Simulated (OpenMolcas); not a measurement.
# A workflow on triplet NF3

We compute a single-point energy (UHF/STO-3G), then the energy (CASSCF(2,2)/STO-3G), then a single-point energy (CASPT2(2,2)/STO-3G), then the energy (SC-NEVPT2(2,2)/STO-3G), then a single-point energy (MRCI(2,2)/STO-3G) of triplet NF3. 

The calculation is run with OpenMolcas 26.06.

1 further run of the same task is left out (it didn't finish).

### 1 The structure to begin with

The species is NF3 (4 atoms), meant as a triplet with charge 0. As SMILES of the parent species, `FN(F)F`. The coordinates come from a GFN2-xTB relaxation. That shape belongs to the parent species and isn't relaxed for this state.

Bond lengths: F1–N2 1.359 Å, N2–F3 1.359 Å, N2–F4 1.359 Å. Angles: F1–N2–F3 103.3°, F1–N2–F4 103.2°, F3–N2–F4 103.2°.

### 2 A single-point energy at UHF/STO-3G (run 1)

mol.xyz

```xyz
4

F      0.623050    -0.000560     1.070480
N      0.341300    -0.071640    -0.257040
F     -0.635810    -1.014280    -0.318110
F     -0.328540     1.086490    -0.495330
```

step1.inp

```
&GATEWAY
BasLib=$CurrDir
Coord=mol.xyz
Basis=STO-3G
Group=NoSym
&SEWARD
&SCF
UHF
Spin=3
Scramble=0.25
PrOrbitals=1 1
```

The basis set STO-3G is read from a file made from the Basis Set Exchange's data (not shown).

The run is started by

```sh
$ export MOLCAS_MEM=1860
$ pymolcas step1.inp > step1.log
```

Output, cut to the lines that bear on the results:

```text
--- Start Module: gateway ---
[...]
--- Stop Module: gateway /rc=_RC_ALL_IS_WELL_ ---
--- Start Module: seward ---
[...]
      Basis functions           20
--- Stop Module: seward /rc=_RC_ALL_IS_WELL_ ---
--- Start Module: scf ---
[...]
       Convergence after  27 Iterations
[...]
::    Total SCF energy                               -347.4561629967
[...]
      Total spin, S                                     1.0044382605
[...]
      Total electronic charge=   34.000000
      Total            charge=   -0.000000
[...]
      Dipole Moment (debye):
      Origin of the operator (angstrom)=   -0.0240    0.0050    0.0181
                   X= -4.4579E-01               Y=  6.5376E-01               Z= -7.2937E-02           Total=  7.9464E-01
      Quadrupole Moment (debye*angstrom):
[...]
--- Stop Module: scf /rc=_RC_ALL_IS_WELL_ ---
[...]
```

Run time: 1.2 s. Hardware: 1 thread of Intel Xeon 6975P-C (Granite Rapids), shared host; peak memory 0.37 GiB.

### 3 A single-point energy at CASSCF(2,2)/STO-3G (run 2)

mol.xyz is that of step 2.

step2.inp

```
&GATEWAY
  BasLib
  $CurrDir
  Coord
  mol.xyz
  Basis
  STO-3G
  Group
  NoSym

&SEWARD

&RASSCF
  FileOrb
  $CurrDir/step1.UnaOrb
  Spin
  3
  Nactel
  2 0 0
  Inactive
  16
  Ras2
  2
  OrbListing
  Nothing
  OrbAppear
  Compact
```

The basis set STO-3G is read from a file made from the Basis Set Exchange's data (not shown).

The run is started by

```sh
$ export MOLCAS_MEM=1860
$ pymolcas step2.inp > step2.log
```

Output, cut to the lines that bear on the results:

```text
--- Start Module: gateway ---
[...]
--- Stop Module: gateway /rc=_RC_ALL_IS_WELL_ ---
--- Start Module: seward ---
[...]
      Basis functions           20
--- Stop Module: seward /rc=_RC_ALL_IS_WELL_ ---
--- Start Module: rasscf ---
[...]
      Number of active orbitals                  2
[...]
      Spin quantum number                      1.0
[...]
      Active orbitals                            2
[...]
      Number of CSFs                             1
[...]
      Number of root(s) required                 1
[...]
      Convergence after 13 iterations
[...]
      printout of CI-coefficients larger than  0.05 for root  1
      energy=    -347.453677
      conf/sym  11     Coeff  Weight
             1  uu   1.00000 1.00000
      Natural orbitals and occupation numbers for root  1
      sym 1:   1.000000   1.000000
      ************************************************************************************************************************
      *                                                    Final results                                                     *
[...]
::    RASSCF root number  1 Total energy:   -347.45367721
[...]
      Total electronic charge=   34.000000
      Total            charge=   -0.000000
[...]
      Dipole Moment (debye):
      Origin of the operator (angstrom)=   -0.0240    0.0050    0.0181
                   X= -4.9369E-01               Y=  7.5885E-01               Z= -1.0623E-01           Total=  9.1152E-01
      Quadrupole Moment (debye*angstrom):
[...]
--- Stop Module: rasscf /rc=_RC_ALL_IS_WELL_ ---
[...]
```

It took 1.1 s on 1 thread of Intel Xeon 6975P-C (Granite Rapids), shared host; peak memory 0.37 GiB.

### 4 A single-point energy at CASPT2(2,2)/STO-3G (run 3)

mol.xyz is that of step 3.

step3.inp

```
&gateway
  baslib=$CurrDir
  coord=mol.xyz
  basis=STO-3G
  group=NoSym

&seward

&rasscf
  fileorb=$CurrDir/step2.RasOrb
  spin=3
  nactel=2 0 0
  inactive=16
  ras2=2
  orblisting=Nothing
  orbappear=Compact

&caspt2
  imaginary=0.1
  frozen=4
```

The basis set STO-3G is read from a file made from the Basis Set Exchange's data (not shown).

The run is started by

```sh
$ export MOLCAS_MEM=1860
$ pymolcas step3.inp > step3.log
```

Output, cut to the lines that bear on the results:

```text
--- Start Module: gateway ---
[...]
--- Stop Module: gateway /rc=_RC_ALL_IS_WELL_ ---
[...]
      Basis functions           20
[...]
--- Start Module: rasscf ---
[...]
      Number of active orbitals                  2
[...]
      Spin quantum number                      1.0
[...]
      Active orbitals                            2
[...]
      Number of CSFs                             1
[...]
      Number of root(s) required                 1
[...]
      Convergence after  4 iterations
[...]
      printout of CI-coefficients larger than  0.05 for root  1
      energy=    -347.453677
      conf/sym  11     Coeff  Weight
             1  uu   1.00000 1.00000
      Natural orbitals and occupation numbers for root  1
      sym 1:   1.000000   1.000000
      ************************************************************************************************************************
      *                                                    Final results                                                     *
[...]
::    RASSCF root number  1 Total energy:   -347.45367721
[...]
      Total electronic charge=   34.000000
      Total            charge=   -0.000000
[...]
      Dipole Moment (debye):
      Origin of the operator (angstrom)=   -0.0240    0.0050    0.0181
                   X= -4.9368E-01               Y=  7.5884E-01               Z= -1.0622E-01           Total=  9.1150E-01
      Quadrupole Moment (debye*angstrom):
[...]
--- Stop Module: rasscf /rc=_RC_ALL_IS_WELL_ ---
--- Start Module: caspt2 ---
[...]
 ###    WARNING: User changed nr of frozen orbitals.                         ###
 ###############################################################################
[...]
      E2 (Variational):          -0.0857279751
      Total energy:            -347.5394051877
[...]
      Reference weight:           0.96100
[...]
::    CASPT2 Root  1     Total energy:   -347.53940519
[...]
--- Stop Module: caspt2 /rc=_RC_ALL_IS_WELL_ ---
[...]
```

Run time: 1.1 s. Hardware: 1 thread of Intel Xeon 6975P-C (Granite Rapids), shared host; peak memory 0.37 GiB.

(Continued in part 2 of 2.)
